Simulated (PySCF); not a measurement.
Dipole moment of organic and small non-metal molecules, at PBE and at B3LYP.

Values in D, from PySCF. Where two bases are given, the first is that of PBE. B3LYP is a level with its own limits.

```
system                                    basis   PBE  B3LYP  PBE − B3LYP
------------------------------------  ---------  ----  -----  -----------
hexanethiol singlet                    def2-SVP  1.66   1.62         0.03
methylamine singlet                   def2-TZVP  1.33   1.37        -0.04
1,1,1,3,3-pentafluoropropane singlet  def2-TZVP  1.44   1.56        -0.11
bromotrifluoromethane singlet         def2-TZVP  0.19   0.38        -0.19
1,3-cyclohexadiene singlet            def2-TZVP  0.50   0.48         0.03
tetralin singlet                       def2-SVP  0.68   0.62         0.06
MIBK singlet                           def2-SVP  2.34   2.47        -0.12
naphthalene singlet                    def2-SVP  0.00   0.00         0.00
C=Cc1ccc(OC)s1 singlet                 def2-SVP  1.38   1.19         0.18
C#CCCO singlet                        def2-TZVP  1.21   1.32        -0.11
Clc1ccccc1-c1ccccc1Cl singlet          def2-SVP  1.11   1.19        -0.08
c1ccc(-c2cc3sccc3s2)nc1 singlet        def2-SVP  1.40   1.48        -0.08
CC(C)c1ccccc1C(F)(F)F singlet          def2-SVP  2.21   2.45        -0.24
CC(=O)CC=O singlet                    def2-TZVP  1.78   1.87        -0.09
```

The mean difference from B3LYP is -0.06 D (median -0.08) and the mean absolute one 0.10 D (median 0.09); PBE lies above in 4 and below in 10 of 14 cases. It is closest for naphthalene singlet (0.00), 1,3-cyclohexadiene singlet (0.03), hexanethiol singlet (0.03) and furthest off for CC(C)c1ccccc1C(F)(F)F singlet (-0.24), bromotrifluoromethane singlet (-0.19), C=Cc1ccc(OC)s1 singlet (0.18).
